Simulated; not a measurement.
**H3O2Si: rigid scan of one bond length**

How does the energy of H3O2Si change as one bond is stretched? Aim: a rigid scan of one bond length, for H3O2Si, run from a script. SMILES: [O][SiH2]O.

Program: an electronic-structure code, driven from Python. Level of theory: r2SCAN0/cc-pVDZ. These are calculated values, not measurements.

## Step 1: Starting point

Bond lengths: O1–Si2 1.675 Å, Si2–O3 1.689 Å, Si2–H4 1.490 Å, Si2–H5 1.471 Å, O3–H6 1.021 Å. Angles: O1–Si2–O3 107.6°, O1–Si2–H4 111.8°, O1–Si2–H5 111.6°, O3–Si2–H4 108.2°, O3–Si2–H5 110.1°, H4–Si2–H5 107.5°, Si2–O3–H6 104.9°.

The script reads h3o2si.xyz:

```xyz
6

O    -1.91530   -0.27050    0.08810
Si   -0.30230    0.04750   -0.23330
O     0.58510   -0.37310    1.14090
H     0.20400   -0.75980   -1.37860
H    -0.08570    1.46500   -0.56170
H     1.55630   -0.17320    0.89830
```

## Step 2: Script

File h3o2si.py:

```python
'''Potential curve of H3O2Si along one bond.'''

import dft as az
import numpy as np

config = {
    'basis': 'cc-pVDZ',
    'xc': 'R2SCAN0',
}


def main() -> None:
    system = az.Crystal.molecule_from_extxyz('h3o2si.xyz')

    symbols = [site.symbol for site in system.cartesian_sites]
    start = np.array([site.position_ang for site in system.cartesian_sites])
    axis = (start[3] - start[1]) / np.linalg.norm(start[3] - start[1])
    moving = [3]
    lengths, energies = [1.27, 1.37, 1.49, 1.64, 1.86, 2.23, 2.68, 3.28], []
    for length in lengths:
        xyz = start.copy()
        xyz[moving] += (length - np.linalg.norm(start[3] - start[1])) * axis
        point = az.Crystal.molecule()
        for symbol, place in zip(symbols, xyz):
            point = point.atom(symbol, place.tolist())
        base = (
            point.calculation()
            .basis(gaussian=config['basis'])
            .functional(config['xc'])
            .spin('collinear', total=1)
        )
        summary = base.run(threads=1).report
        energies.append(summary['free_energy_ev'])
        print(f'r = {length:6.3f} A  E = {energies[-1]:.5f} eV  <S^2> = {abs(summary["mean_field"]["state"]["spin_squared"]):.3f}')

    print('energy above the lowest point (eV):', [round(e - min(energies), 3) for e in energies])


if __name__ == '__main__':
    main()
```

## Step 3: Launch

The run is started by

```bash
> python h3o2si.py
```

Output:

```text
r =  1.270 A  E = -12015.91835 eV  <S^2> = 0.755
r =  1.370 A  E = -12016.37255 eV  <S^2> = 0.755
r =  1.490 A  E = -12016.53297 eV  <S^2> = 0.755
r =  1.640 A  E = -12016.37566 eV  <S^2> = 0.756
r =  1.860 A  E = -12015.79893 eV  <S^2> = 0.760
r =  2.230 A  E = -12014.68413 eV  <S^2> = 0.863
r =  2.680 A  E = -12013.93942 eV  <S^2> = 1.058
r =  3.280 A  E = -12013.59033 eV  <S^2> = 1.105
energy above the lowest point (eV): [0.615, 0.16, 0.0, 0.157, 0.734, 1.849, 2.594, 2.943]
```

It took 72 s on 1 thread of Intel Xeon Platinum 8488C (Sapphire Rapids), shared host; peak memory 0.26 GiB.

## Step 4: Run by run

From the records of these 8 runs:

```tsv
run	distance (Å)	energy from run 3 (eV)	<S²>	SCF cycles	CPU time (s)
1	1.27	0.6146	0.75	45	7.2
2	1.37	0.1604	0.75	48	7.4
3	1.49	0.0000	0.76	44	8.3
4	1.64	0.1573	0.76	47	6.8
5	1.86	0.7340	0.76	51	6.1
6	2.23	1.8488	0.86	52	6.1
7	2.68	2.5936	1.06	67	12
8	3.28	2.9426	1.10	59	17
```

## Step 5: Outcome

| quantity | value |
| --- | --- |
| runs compared | 8 |
| range of energy | 2.943 eV |
| lowest point, distance (Å) | 1.49 |

In words: The lowest point, at 1.49, lies inside the range. The ends stand 0.615 and 2.94 eV above it. The distance scanned is the script's pair 1, 3. <S²> moves from 0.75 to 1.10: along the scan the mean field breaks spin symmetry. Caveats:
- The rest of the molecule is held rigid at a force-field or estimated start geometry, and the basis set is modest; single-reference methods fail as a bond breaks.
- The species is open-shell (spin multiplicity 2).
